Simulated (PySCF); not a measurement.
Isomers of C4H8S, one GFN2-xTB conformer each. Single-point energies are computed at PBE0/pcSseg-1 (PySCF, gas phase, no added dispersion term), electronic only.

```csv
SMILES,GFN2-xTB relative energy (kcal/mol)
SC1CCC1,15.2
CC1CSC1,12.0
C1CCSC1,0.0
C[C@@H]1S[C@H]1C,11.1
```

Conformers: `[SH:1][CH:2]1[CH2:3][CH2:4][CH2:5]1` with H–S1–C2–C3 69°, S1–C2–C3–C4 130°, C2–C3–C4–C5 -12°, C3–C4–C5–C2 12°, S1–C2–C5–C4 -132°; `[CH3:1][CH:2]1[CH2:3][S:4][CH2:5]1` with C1–C2–C3–S4 -134°, C2–C3–S4–C5 11°, C3–S4–C5–C2 -11°, C1–C2–C5–S4 134°; `[CH2:1]1[CH2:2][CH2:3][S:4][CH2:5]1` with C5–C1–C2–C3 -51°, C1–C2–C3–S4 39°, C2–C3–S4–C5 -14°, C3–S4–C5–C1 -14°.

Q: What does PBE0/pcSseg-1 give for the same structures?

A: 
```csv
SMILES,PBE0/pcSseg-1 E (Eh),PBE0/pcSseg-1 (kcal/mol),GFN2-xTB (kcal/mol),point group
C1CCSC1,-555.06493,0.0,0.0,C2
C[C@@H]1S[C@H]1C,-555.05033,9.2,11.1,C2
CC1CSC1,-555.04016,15.5,12.0,Cs
SC1CCC1,-555.03131,21.1,15.2,–
```

Both levels put the same isomer lowest; measured from each level's own lowest isomer, the values differ by up to 5.9 kcal/mol (SC1CCC1: 15.2 against 21.1). As drawn, the highest has a four-membered ring and an S–H bond, which the lowest lacks.

Q: Which frontier levels, dipoles and rotational constants go with these structures?

A: 
```json
{"SMILES": "C1CCSC1", "HOMO (eV, PBE0/pcSseg-1)": "-6.12", "LUMO (eV)": "1.17", "dipole (D)": "2.19", "A, B, C (MHz)": "6090, 4394, 2824"}
{"SMILES": "C[C@@H]1S[C@H]1C", "HOMO (eV, PBE0/pcSseg-1)": "-6.39", "LUMO (eV)": "0.52", "dipole (D)": "2.25", "A, B, C (MHz)": "5513, 3519, 2398"}
{"SMILES": "CC1CSC1", "HOMO (eV, PBE0/pcSseg-1)": "-6.22", "LUMO (eV)": "0.46", "dipole (D)": "2.19", "A, B, C (MHz)": "9049, 2935, 2447"}
{"SMILES": "SC1CCC1", "HOMO (eV, PBE0/pcSseg-1)": "-6.65", "LUMO (eV)": "0.65", "dipole (D)": "1.80", "A, B, C (MHz)": "9474, 2587, 2253"}
```

Timing: 4 timed runs behind this (PBE0/pcSseg-1 NMR shielding; inputs of 13 atoms) took 9.5 to 17 s of wall time each, on one thread of Arm Neoverse V1 (where recorded). Some hosts were shared with other jobs.
